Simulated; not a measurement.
# H3O (doublet): trial inputs and their diagnosis at distance O1–H3 along a hydrogen transfer = 1.121 Å

1 input is run for H3O (doublet) as typed; the log has to tell whether the result can be used and what must change.

Program: an electronic-structure code, Gaussian basis. Level of theory: the settings change from run to run. These are calculated values, not measurements.

### Step 1. What is computed

The geometry derives from fragments relaxed apart (PBE0/def2-TZVP) and kept rigid, so it is no stationary point. A hydrogen atom is moved between rigid fragments.

4 atoms, charge 0, spin multiplicity 2.

Atoms are counted from 1 here; the program's logs count them from 0.

Bond lengths: O1–H2 0.960 Å, O1–H3 1.121 Å, H3–H4 0.810 Å. Angles: H2–O1–H3 105.1°, O1–H3–H4 180.0°.

Geometry (Å):

```
atom     x (Å)     y (Å)    z (Å)
  O1  -0.14850  -0.04909  0.00000
  H2  -0.39781   0.87748  0.00000
  H3   0.97250  -0.04909  0.00000
  H4   1.78250  -0.04909  0.00000
```

### Step 2. Input 1

Input file in.yaml:

```yaml
crystal:
  periodic: [false, false, false]
  atoms:
    - {symbol: O, position_ang: [-0.148500, -0.049094, 0.000000]}
    - {symbol: H, position_ang: [-0.397809, 0.877481, 0.000000]}
    - {symbol: H, position_ang: [0.972500, -0.049094, 0.000000]}
    - {symbol: H, position_ang: [1.782500, -0.049094, 0.000000]}
basis:
  gaussian: {orbitals: def2-mTZVP, fitting: {mean_field: def2-universal-jkfit}}
magnetization: {spin_polarized: true, initial_magnetization: 1}
correlation: {method: ccsdt_q, electrons: valence}
symmetry: c1
output: {forces: true}
```

Command:

```sh
$ dft run in.yaml --threads 1 --pin off --events-out ev --progress --plain --max-ram 2393MiB
```

The program printed:

```text
Error: YAML parse error: error: line 12 column 1: unknown field `symmetry`, expected one of crystal, accuracy, basis, kpoints, hamiltonian, magnetization, projection, total_charge, correlation, batch, efield, external_charges, scf, relax, neb, saddle, md, ramp, phonons, dielectric, real_time, elastic, magnetic_configurations, gw, evaluate, workflow, output, checkpoint, execution
  --> <input>:12:1
   |
10 | magnetization: {spin_polarized: true, initial_magnetization: 1}
11 | correlation: {method: ccsdt_q, electrons: valence}
12 | symmetry: c1
   | ^ unknown field `symmetry`, expected one of crystal, accuracy, basis, kpoints, hamiltonian, magnetization, projection, total_charge, correlation, batch, efield, external_charges, scf, relax, neb, saddle, md, ramp, phonons, dielectric, real_time, elastic, magnetic_configurations, gw, evaluate, workflow, output, checkpoint, execution
13 | output: {forces: true}
   |
```

Run time: 0.03 s. Hardware: 1 thread of Intel Xeon Platinum 8488C, shared host.

Diagnosis: The run was refused. The input holds a key that the program doesn't read here. Fix: remove it or spell it as the reference does.

### Step 3. How the runs ended

```
input                       level    ended                                                     cause    time
    1  CCSDT(Q) on UHF/def2-mTZVP  refused  the input holds a key that the program doesn't read here  0.03 s
```

1 refused.
